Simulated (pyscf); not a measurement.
H₂N–GeH•–Cl (SMILES [NH2][GeH][Cl]) + H₂ (SMILES [H][H]) → Cl–GeH: (SMILES [Cl][GeH]) [singlet] + H• (SMILES [H]) + NH₃ (SMILES N), a concerted fragmentation (doublet surface; Ge–N, H–H broken, H–N formed). Optimised with ωB97X-D3(BJ)/def2-SVP in PySCF. Energies in eV from the separated reactants.

Small-basis levels: PySCF, no dispersion term, spherical d functions. Open shells are spin-unrestricted. 

Task: In single points HF/3-21G puts the saddle at 1.79 eV and the reaction energy at +2.41 eV. Should these be trusted to within a few kcal/mol? Compare with ωB97M-D3(BJ)/def2-TZVP.

Result: ωB97M-D3(BJ)/def2-TZVP gives ΔE‡ = 1.85 eV and ΔE = +2.17 eV. HF/3-21G lies 0.05 eV under it in the barrier and 0.24 eV over it in the reaction energy, so on this step it does not hold to within 0.13 eV. ωB97M-D3(BJ)/def2-TZVP has limits of its own. On the product side the descent ends in an adduct with a Ge–N contact (not fully relaxed), 1.14 eV under the separated species and 0.75 eV under the saddle at ωB97X-D3(BJ)/def2-TZVP. At ωB97M-D3(BJ) the saddle lies under the separated products, which points to a path from their complex (located at ωB97X-D3(BJ) alone), and parting the products costs more than the saddle. What is counted as broken (Ge–N) persists as a longer contact in the product adduct; parting that adduct is a step of its own. One saddle was located; it need not be the lowest between these sides. In the def2 sets elements up to Kr have no core potential.
